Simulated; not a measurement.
**Abstraction of F: SiH2(SiH3)F + C3H7O → SiH3(SiH2) + C3H7FO**

Species: SiH2(SiH3)F, singlet; C3H7O `[CH2]COC`, doublet; SiH3(SiH2), doublet; C3H7FO (2-fluoroethyl methyl ether) `COCCF`, singlet. A radical takes F: the energy is the difference in strength between the Si–F bond broken and the C–F bond made.

Shapes, held fixed at every level: PBE0-D4/def2-TZVP. Flexible molecules stand in one conformer, not always the lowest. Programs: an electronic-structure code. The zero-point and thermal change to 298 K, harmonic and unscaled (PBE0-D4/def2-TZVP), is +8.5 kJ/mol.

Question: Estimate ΔH(298 K) of this reaction.

Answer: The highest level, CCSD(T)/CBS estimate, gives ΔH(298 K) = +146.1 kJ/mol; the levels span +111.7 to +170.5. The column of differences is taken from that level and isn't an error. No measured value is set beside it here. Open shells run unrestricted unless RO is named. The CBS estimate extrapolates MP2 from def2-TZVPP and def2-QZVPP and adds CCSD(T) − MP2 in the triple-zeta set, cores frozen.

| level | kind | ΔH(298 K) (kJ/mol) | less CCSD(T)/CBS estimate |
| --- | --- | --- | --- |
| HF/def2-SVP | Hartree–Fock | +139.4 | -6.7 |
| HF/def2-TZVPP | Hartree–Fock | +170.5 | +24.4 |
| PBE0-D4/def2-TZVPP | global hybrid | +129.7 | -16.4 |
| wB97M-V/def2-TZVPP | range-separated hybrid | +140.8 | -5.3 |
| B2PLYP/def2-TZVPP | double hybrid | +145.6 | -0.5 |
| CCSD/def2-SVP | coupled cluster or CI | +111.7 | -34.4 |
| CCSD/def2-TZVPP | coupled cluster or CI | +143.4 | -2.7 |
| CCSD(T)/CBS estimate | coupled cluster or CI | +146.1 | 0.0 |

Cost: 24 of the runs behind this (inputs of 7 to 12 atoms) needed 1.1 s to 6.3 min of wall time each (median 13 s), on 2 to 4 threads of Arm Neoverse V1 (where recorded), plus one NVIDIA H100 GPU for one of the runs. Some hosts and some GPUs were shared, so the times are rough. The program was a development build.
